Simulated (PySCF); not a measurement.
## Gas-phase deprotonation enthalpies (298 K, kJ/mol) at the best site tried

Energies: ωB97X-D3(BJ)/ma-def2-TZVP (PySCF, density fitting, integration grid level 2) on PBE0-D3(BJ)/ma-def2-SVP structures. The prefix ma- adds one diffuse s and one diffuse p function on all atoms but H. Enthalpies at 298.15 K use unscaled PBE0-D3(BJ)/ma-def2-SVP harmonic frequencies.

| molecule | value | site or products |
| --- | --- | --- |
| trifluoromethanesulfonic acid, `O=S(=O)(O)C(F)(F)F` (CHF3O3S) | 1258 | `O=S(=O)([O-])C(F)(F)F` |
| `N#CCC(=O)O` (C3H3NO2) | 1383 | `N#CCC(=O)[O-]` |
| `c1cn[nH]n1` (C2H3N3) | 1459 | `c1cn[n-]n1` |
| cyclopentadiene, `C1=CCC=C1` (C5H6) | 1495 | `c1cc[cH-]c1` |
| `[SiH3]Cl` (ClH3Si) | 1528 | `[SiH2-]Cl` |
| trimethylborane, `CB(C)C` (C3H9B) | 1578 | `[CH2-]B(C)C` |
| 2-methoxyethanol, `COCCO` (C3H8O2) | 1585 | `COCC[O-]` |
| chlorofluoromethane, `FCCl` (CH2ClF) | 1623 | `F[CH-]Cl` |
| `[H][H]` (H2) | 1661 | [H]- |
| N-ethylmethylamine, `CCNC` (C3H9N) | 1661 | `CC[N-]C` |
| N,N-dimethylformamide, `CN(C)C=O` (C3H7NO) | 1667 | `[CH2-]N(C)C=O` |
| ethylene, `C=C` (C2H4) | 1718 | `[CH-]=C` |

Gas phase, one low conformer a species, no spin-orbit coupling; the best conformer of a species may have been missed, which can turn small differences round.

Cost: 12 timed runs behind this (inputs of 2 to 13 atoms) took 0.87 s to 27 min of wall time each (median 9.4 min), on one thread of various Arm Neoverse and Intel Xeon processors. The hosts were shared with other jobs, which can slow a run.
